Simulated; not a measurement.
# Match the barriers

Saddle point of CHCl2F, singlet (CCl₂ + HF → CHCl₂F ([F][CH]([Cl])[Cl]); bonds formed: C1–H4, C1–F5; bonds broken: H4–F5), PBE0-D4/def2-TZVP structure:

```tsv
atom	x (Å)	y (Å)	z (Å)
C1	0.0578	-0.3450	-0.2735
Cl2	1.6824	-0.1084	-0.5717
Cl3	-0.3163	-1.5474	0.8212
H4	-0.7076	0.5653	-0.4321
F5	-0.7163	1.4353	0.4560
```

Basis: def2-TZVPP, with def2-QZVPP for the basis limit; cores frozen in the correlated methods. Extrapolation: Hartree–Fock as exp(−7.88 √X), correlation as X^−2.97. Four methods, as single points on the PBE0-D4 structures, gave these electronic barriers from the start structure: 0.359, 0.425, 0.867, 1.404 eV.

Problem. The methods were, in alphabetical order, CCSD(T), HF, PBE-D4, r2SCAN-D4. Which gave which? (A judgement: the text doesn't fix the answer.)

Solution. Computed: PBE-D4 0.359; r2SCAN-D4 0.425; CCSD(T) 0.867; HF 1.404 eV. For comparison, CCSD(T) at an estimated basis limit (MP2 extrapolated from triple and quadruple zeta, plus CCSD(T) − MP2 in triple zeta) gives 0.835 eV.

No T1 diagnostic of these runs exceeds 0.027. The T1 diagnostic is large here, which may signal multireference character or strong orbital relaxation, so CCSD(T) is less sure. The restricted Hartree–Fock reference is unstable towards an unrestricted one at one or more of these structures.

Labels in which every atom is bracketed show which atoms are joined, not bond orders.

For scale, one of the runs: CCSD(T)/def2-TZVPP, 160 basis functions, launched by `dft run in.yaml --threads 2 --pin off --events-out ev --progress --plain --max-ram 4352MiB`. The run took 35 s on 2 CPU threads of an Arm Neoverse V1 (shared host), with 1.2 GiB of host memory at its peak.
